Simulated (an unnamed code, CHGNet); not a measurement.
**Lattice constant a of LiTaO3 (R3c, No. 161) at several levels of theory**

No measured value is used here.

Task: Put these levels in order of the lattice constant a that they give for LiTaO3 (R3c, No. 161), smallest first: CHGNet 0.3.0, PBE (unnamed code), PBEsol (unnamed code).

Result: PBEsol (5.139 Å), PBE (5.191 Å), CHGNet 0.3.0 (5.210 Å)

Density-functional levels without +SOC have no spin–orbit coupling. The unnamed code's density-functional and Hartree–Fock values are scalar-relativistic unless marked +SOC, with PAW data made under PBE.

Machine-learned potentials (CHGNet 0.3.0) are trained on DFT data: a solid inside that data is no test of them.
